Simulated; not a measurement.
Two isomers of C6H10: A = `C#CC(C)(C)C`, B = `CC1CC=CC1`.

Program: an electronic-structure code. Geometries: PBE0-D4/def2-TZVP. ΔE: electronic, gas phase. CCSD(T)/CBS is the MP2 limit (def2-TZVPP, def2-QZVPP) plus CCSD(T) − MP2 in def2-TZVPP, frozen cores. DFT in def2-TZVPP.

(1) Which is lower in electronic energy at CCSD(T)/CBS, and by how much? (Best estimate.)

(2) Give E(B) − E(A) in kcal/mol with LDA (SPW92), CCSD/def2-TZVPP, B2PLYP, ωB97M-V, BLYP-D4, CCSD(T)/def2-TZVPP, PBE0-D4. (Estimate.)

(3) Does the order hold for the free energy at 298.15 K (harmonic terms from PBE0-D4)? (An estimate is asked.)

Largest T1 diagnostic: 0.010.

Results:

(1) The program gave: B, by 26.1 kcal/mol.

(2) The calculation gave: LDA (SPW92) -35.6, CCSD/def2-TZVPP -26.5, B2PLYP -25.0, ωB97M-V -27.8, BLYP-D4 -24.2, CCSD(T)/def2-TZVPP -26.2, PBE0-D4 -32.4. None reverses the order clearly.

(3) The calculation gave: Yes: G(B) − G(A) = -23.4 kcal/mol.

At CCSD(T), def2-SVP lies −1.4 kcal/mol from the extrapolated value and def2-TZVPP −0.0 kcal/mol. From r2SCAN to r2SCAN0 (25 % exact exchange), in def2-TZVPP and without D4, E(B) − E(A) moves by −1.9 kcal/mol.

Wall-clock times of runs on species here (16 atoms): BLYP-D4/def2-TZVPP single point (2 runs), 1.6 to 2.2 s each; PBE0-D4/def2-TZVP vibrational analysis (2 runs), 90 s to 2.8 min each. They ran on one NVIDIA H100 GPU, with 2 threads of AMD EPYC 7R13. The hosts and some GPUs were shared, so the times are rough. The program was a development build.
